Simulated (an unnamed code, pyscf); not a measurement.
CH₄ (SMILES C) + SH• (SMILES [SH]) -> H₃C–SH (SMILES CS) + H• (SMILES [H]), a substitution at C on the doublet surface: C–H broken, C–S formed. PySCF, gas phase, ωB97X-D3(BJ)/def2-SVP geometries. Wave-function energies: unnamed code, frozen core, RHF or UHF references. In kcal/mol, from the separated reactants.

```tsv
level	barrier	reaction energy
ωB97X-D3(BJ)/def2-TZVP	52.67	+30.97
ωB97M-D3(BJ)/def2-TZVP	52.62	+32.42
CCSD(T)/cc-pV(D+d)Z	57.24	+35.24
CCSDT(Q)/cc-pV(D+d)Z	___	___
CCSD(T)/cc-pV(T+d)Z	54.32	+34.82
CCSD(T)/cc-pV(Q+d)Z	___	+33.64
```

### Question
Some entries are withheld; supply them.

### Answer

- CCSDT(Q)/cc-pV(D+d)Z, barrier: 56.77
- CCSDT(Q)/cc-pV(D+d)Z, reaction energy: +35.18
- CCSD(T)/cc-pV(Q+d)Z, barrier: 52.83

In cc-pV(D+d)Z, going from CCSD(T) to CCSDT(Q) shifts the barrier by -0.47 and the reaction energy by -0.06 kcal/mol. With HF in the quadruple-zeta basis and the correlation energy extrapolated as X⁻³ from X = 3, 4, CCSD(T) gives 51.72 and +32.81; adding the double-zeta shift gives ΔE‡ = 51.25 and ΔE = +32.74 kcal/mol, without core correlation, relativity or geometry relaxation at these levels. The same reactants have a lower exit, to H₂S + CH₃• (barrier +19.66 kcal/mol at ωB97M-D3(BJ), against +52.62 kcal/mol here). This is the saddle that the search found; another between the same sides may lie lower. The angle at the attacked C is 180°. A UHF reference is spin-contaminated (<S²> up to 0.86). Left out: the spin-orbit lowering of SH.
